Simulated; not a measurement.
Pulling on the Al1–Cl2 bond in AlCl (multiplicity 1 held). Energies count from the point at 2.160 Å.


Signs of static correlation in 6-31G, from runs.

```
R (Å)  T1 of restricted CCSD  ⟨S²⟩ of UHF  largest double amplitude of restricted CCSD
-----  ---------------------  -----------  -------------------------------------------
1.728                  0.013        0.000                                        0.111
1.944                  0.014        0.000                                        0.109
2.160                  0.016        0.000                                        0.102
2.376                  0.017        0.000                                        0.089
2.592                  0.019        0.000                                          ___
2.916                  0.022        0.000                                          ___
3.240                  0.025        0.000                                        0.106
3.780                  0.032        0.000                                        0.116
4.320                  0.043        0.000                                        0.118
4.968                  0.067        0.958                                        0.119
5.832                  0.166        0.996                                        0.347
6.913                  0.047        1.000                                        0.121
8.641                  0.047        1.001                                        0.121
```

Question: Complete the blanks.

Answer: 
- 2.592, largest double amplitude of restricted CCSD: 0.069
- 2.916, largest double amplitude of restricted CCSD: 0.086

Doubts at one or more of the structures used: T1 above 0.05 (R-CCSD(T)/6-31G, U-CCSD(T)/6-31G); a restricted determinant that unrestricted orbitals would lower (R-CCSD(T)/6-31G); a spin-contaminated determinant (U-CCSD(T)/6-31G); the program's own flag: other amplitudes (U-CCSD(T)/6-31G).
